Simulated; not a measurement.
Input file:

```yaml
crystal:
  periodic: [false, false, false]
  atoms:
    - {symbol: N, position_ang: [0.000000, 0.000000, 0.000000]}
    - {symbol: H, position_ang: [0.000000, 0.000000, 3.525000]}
basis:
  gaussian: {orbitals: aug-cc-pVDZ}
total_charge: -1
magnetization: {spin_polarized: true, initial_magnetization: 1}
hamiltonian: {xc: hf}
output: {orbitals: {seedname: orbitals}}
```

```sh
$ dft run in.yaml --threads 1 --pin off --events-out ev --progress --plain --max-ram 2816MiB --backend cpu
```

The program prints:

```
355 factors; their error is unknown
mean field evaluation 1: about -1481.0441 eV, gradient 3.1e1 eV
mean field evaluation 2: about -1459.5754 eV, gradient 5.6e1 eV
mean field evaluation 4: about -1489.7968 eV, gradient 2.0e0 eV
mean field evaluation 8: about -1489.8622 eV, gradient 2.0e-1 eV
mean field evaluation 16: about -1489.8555 eV, gradient 2.7e-2 eV
mean field evaluation 32: about -1491.8735 eV, gradient 1.4e-5 eV
mean field evaluation 64: about -1491.8439 eV, gradient 7.0e-2 eV
mean field evaluation 96: about -1491.6579 eV, gradient 5.5e-1 eV
mean field evaluation 128: about -1481.0631 eV, gradient 5.9e0 eV
mean field evaluation 160: about -1490.3364 eV, gradient 4.5e0 eV
mean field evaluation 192: about -1491.6950 eV, gradient 5.3e-1 eV
mean field evaluation 224: about -1490.9556 eV, gradient 1.0e0 eV
mean field evaluation 256: about -1491.8093 eV, gradient 1.3e-2 eV
mean field evaluation 288: about -1491.0468 eV, gradient 5.7e-1 eV
mean field evaluation 320: about -1487.7131 eV, gradient 2.2e0 eV
mean field evaluation 352: about -1489.8740 eV, gradient 4.2e-3 eV
mean field evaluation 384: about -1491.7763 eV, gradient 1.1e-2 eV
mean field evaluation 416: about -1491.7865 eV, gradient 1.8e-4 eV
mean field evaluation 448: about -1487.2584 eV, gradient 6.4e0 eV
mean field -1491.87349841 eV, -54.8253398382 hartree, gradient 7.9e-6 eV, S^2 1.918329; 12 other end points of the search recorded, 0 dependent functions left out
reference -1491.87349841 eV, -54.8253398382 hartree; 5, 4 occupied and 27, 28 virtual orbitals, 355 factors
Total energy: -1491.87349841 eV, -54.8253398382 hartree
```

Ran on 1 thread of AMD EPYC 7R13, shared host: 0.54 s wall, 0.17 GiB peak host memory.
